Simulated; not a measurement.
Input file:

```yaml
crystal:
  periodic: [false, false, false]
  atoms:
    - {symbol: Si, position_ang: [0.041195, -0.000001, 1.713745]}
    - {symbol: As, position_ang: [-0.039574, 0.000000, -0.616084]}
    - {symbol: H, position_ang: [0.896876, 1.136053, -0.978919]}
    - {symbol: H, position_ang: [0.896876, -1.136052, -0.978920]}
basis:
  gaussian: {orbitals: def2-SVPD}
magnetization: {spin_polarized: true, initial_magnetization: 1}
hamiltonian: {xc: {name: PBE}, pseudopotentials: {relativity: none}}
correlation: {method: ccsd_t, electrons: outside_noble_gas}
scf: {omitted_lower_state_checks: [cluster_reference]}
output: {forces: true}
```

```sh
$ dft run in.yaml --threads 1 --pin off --events-out ev --progress --plain --max-ram 2393MiB
```

Log:

```
these checks for a lower state are left out or cut short: cluster_reference
750 factors; integrals over basis functions are off by at most 1.0e-3 eV
mean field evaluation 1: about -68725.3519 eV, gradient 1.1e1 eV
mean field evaluation 2: about -68725.3488 eV, gradient 1.1e1 eV
mean field evaluation 4: about -68725.5799 eV, gradient 8.4e0 eV
mean field evaluation 8: about -68726.0883 eV, gradient 1.2e-1 eV
mean field evaluation 16: about -68726.0885 eV, gradient 2.6e-4 eV
mean field evaluation 32: about -68725.6577 eV, gradient 4.1e-1 eV
mean field evaluation 64: about -68723.5327 eV, gradient 1.1e1 eV
mean field -68726.08846841 eV, -2525.6371669982 hartree, gradient 7.9e-6 eV, S^2 0.758113; 8 other end points of the search recorded, 0 dependent functions left out
19 core orbitals not correlated: weight in the atoms' cores, before any rotation towards them, 0.999 or more for the frozen orbitals, at most 0.000 for the correlated occupied ones
reference -68676.97898145 eV, -2523.8324266399 hartree; 6, 5 occupied and 53, 54 virtual orbitals, 750 factors
second order -5.41158846 eV of doubles, -0.34449680 eV of singles
cycle   1  -6.19635005 eV  change   -4.5e-1 eV  update   8.1e-2
cycle   2  -6.40123737 eV  change   -2.0e-1 eV  update   3.4e-2
cycle   3  -6.49187623 eV  change   -9.1e-2 eV  update   1.4e-2
cycle   4  -6.49607949 eV  change   -4.2e-3 eV  update   5.5e-3
cycle   5  -6.49759748 eV  change   -1.5e-3 eV  update   2.3e-3
cycle   6  -6.49784046 eV  change   -2.4e-4 eV  update   1.2e-3
cycle   7  -6.49812843 eV  change   -2.9e-4 eV  update   6.8e-4
cycle   8  -6.49837434 eV  change   -2.5e-4 eV  update   4.1e-4
cycle   9  -6.49831485 eV  change    5.9e-5 eV  update   2.4e-4
cycle  10  -6.49827579 eV  change    3.9e-5 eV  update   1.1e-4
cycle  11  -6.49827696 eV  change   -1.2e-6 eV  update   5.1e-5
cycle  12  -6.49826733 eV  change    9.6e-6 eV  update   2.3e-5
cycle  13  -6.49826542 eV  change    1.9e-6 eV  update   1.1e-5
cycle  14  -6.49825830 eV  change    7.1e-6 eV  update   4.9e-6
cycle  15  -6.49825811 eV  change    1.9e-7 eV  update   2.1e-6
cycle  16  -6.49825792 eV  change    1.9e-7 eV  update   8.8e-7
cycle  17  -6.49825811 eV  change   -1.9e-7 eV  update   3.9e-7
cycle  18  -6.49825824 eV  change   -1.3e-7 eV  update   1.7e-7
perturbative correction -0.26594622 eV, -0.0097733434 hartree
the calculation of the forces begins
Total energy: -68683.74318591 eV, -2524.0810065689 hartree
Atom 0 at     0.041195    -0.000001     1.713745 Å, force     0.010823    -0.000000     0.426734 eV/Å
Atom 1 at    -0.039574     0.000000    -0.616084 Å, force    -0.125950     0.000000    -0.372247 eV/Å
Atom 2 at     0.896876     1.136053    -0.978919 Å, force     0.057563     0.055878    -0.027243 eV/Å
Atom 3 at     0.896876    -1.136052    -0.978920 Å, force     0.057563    -0.055878    -0.027243 eV/Å
Dipole moment:     0.109850     0.000000    -0.027648 e Å
Checks for a lower state left out: cluster_reference
```

Forces (eV/Å):
```
Si   0.011  0.000  0.427
As  -0.126  0.000 -0.372
H    0.058  0.056 -0.027
H    0.058 -0.056 -0.027
```

Ran on 1 thread of Intel Xeon 6975P-C, shared host: 14 s wall, 0.38 GiB peak host memory.
